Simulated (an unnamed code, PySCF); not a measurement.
Wanted: the gas-phase enthalpy of formation of CCCCCCO at 298 K. Reaction (SMILES): CCCCCCO + 5 C (CH4) -> 5 CC (C2H6) [ethane] + CO (CH4O); bond separation energy.

Geometries: B3LYP-D3(BJ)/def2-TZVP minima from the unnamed code, one conformer each, not searched for the lowest. Cores are frozen in the correlated levels unless marked. UHF or UKS for open shells. No spin-orbit coupling. Non-relativistic. CBS(X,Y): correlation extrapolated as X^-3; Hartree-Fock from the larger set. The bracket is a focal-point correction in the basis named. Thermal terms are rigid-rotor harmonic-oscillator values from B3LYP-D3(BJ) frequencies (PySCF) at 298.15 K and 1 atm. 1 Eh = 627.5095 kcal/mol. PBE is always shown; the other two functionals were drawn at random. The atomisation route leaves out scalar relativity and anharmonic zero-point terms, the atoms' spin-orbit terms, and in the frozen-core level the core correlation. Atomic data: G2/97 table in ASE.

Tabulated enthalpies of formation of the partners: C (CH4) -17.8 kcal/mol, ATcT 1.112; CC (C2H6) -20.0 kcal/mol, ATcT 1.112; CO (CH4O) -48.0 kcal/mol, ATcT 1.112. G2/97 and CRC values are older and not checked against later work.

| level | computed ΔH of the reaction (kcal/mol) | ΔHf by atomisation and measured atoms (kcal/mol) |
|---|---|---|
| PBE/def2-TZVPD (unnamed code) | 12.1 | -98.7 |
| r2SCAN-D4/def2-TZVPD (unnamed code + dftd4) | 15.8 | -74.0 |
| B3LYP-D3(BJ)/def2-TZVPD (unnamed code + dftd3) | 14.0 | -73.5 |
| RI-MP2/CBS(cc-pVTZ,cc-pVQZ)+[CCSD(T)-MP2]/cc-pVTZ (unnamed code) | 16.1 | -75.3 |

### Question
Derive ΔHf from the reaction at each level, and compare how far the levels part by the two routes.

### Answer

The partners sum to -59.0 kcal/mol (products minus other reactants), so ΔHf = (-59.0 - ΔH):
- PBE/def2-TZVPD: -71.1; errors +4.4 by the reaction, -23.2 by atomisation
- r2SCAN-D4/def2-TZVPD: -74.8; errors +0.7 by the reaction, +1.5 by atomisation
- B3LYP-D3(BJ)/def2-TZVPD: -73.0; errors +2.5 by the reaction, +2.0 by atomisation
- RI-MP2/CBS(cc-pVTZ,cc-pVQZ)+[CCSD(T)-MP2]/cc-pVTZ: -75.1; errors +0.4 by the reaction, +0.2 by atomisation
All levels span 4.0 kcal/mol by the reaction and 25.2 by atomisation; without PBE they span 2.1 and 1.8. The errors are against the measured -75.5 kcal/mol (CRC Handbook).
